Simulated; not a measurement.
1T (CdI2-type) HfSe2, treated with LDA (plane waves, PAW).

Numerical settings: plane-wave cutoff 520 eV, 12×12×6 k mesh (along the axes of the cell as run), Fermi–Dirac smearing 0.01 eV, scalar-relativistic PAW data made under PBE.

Properties against volume:

Shape and atoms are relaxed at each volume.

| V (Å³/atom) | P (GPa) | smallest gap on the k mesh (eV) | c (Å) | a (Å) |
|---|---|---|---|---|
| 22.328 | 1.54 | 0.000 | 5.853 | 3.635 |
| 22.793 | 0.70 | 0.000 | 5.920 | 3.652 |
| 23.258 | 0.01 | 0.030 | 5.994 | 3.666 |
| 23.723 | -0.57 | 0.113 | 6.072 | 3.679 |
| 24.188 | -1.01 | 0.159 | 6.157 | 3.689 |

Note: the bulk modulus comes from volumes at which shape and atoms were relaxed.

Spin–orbit coupling is not included; it can close the smallest gap of 0.03 eV.
